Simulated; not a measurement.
Reaction: CH3O- (SMILES C[O-]) → CH3O- (SMILES [CH2-]O)
Each species at its own B3LYP-D3(BJ)/def2-TZVP minimum.

Total energies in hartree. Radicals and triplets start from unrestricted determinants; spin-orbit coupling is neglected. Cores are frozen in correlated methods. No relativity.

```csv
species,HF/aug-cc-pVTZ,CCSD(T)/aug-cc-pVTZ,HF/aug-cc-pVQZ,CCSD(T)/aug-cc-pVQZ,CCSD(T)/aug-cc-pVDZ,CCSDT(Q)/aug-cc-pVDZ
1: CH3O- (SMILES [O-]C),-114.45475,-114.93828,-114.46193,-114.96909,-114.83465,-114.83616
2: CH3O- (SMILES O[CH2-]),-114.39802,-114.88451,-114.40514,-114.91473,-114.78132,-114.78301
```

Task: Work out the isomerisation energy (electronic) in kcal/mol: take Hartree-Fock from aug-cc-pVQZ, extrapolate the CCSD(T) correlation energy as X^-3 (X = 3, 4), and add CCSDT(Q) - CCSD(T) in aug-cc-pVDZ. 1 hartree = 627.51 kcal/mol.

Result: 
Species 1: correlation (64·(-0.50716) - 27·(-0.48353))/37 = -0.52440; step -0.00151; E1 = -114.46193 + (-0.52440) + (-0.00151) = -114.98784
Species 2: correlation (64·(-0.50959) - 27·(-0.48649))/37 = -0.52645; step -0.00169; E2 = -114.40514 + (-0.52645) + (-0.00169) = -114.93328
-1·E1 +1·E2 = 0.05456 hartree = 34.2 kcal/mol.
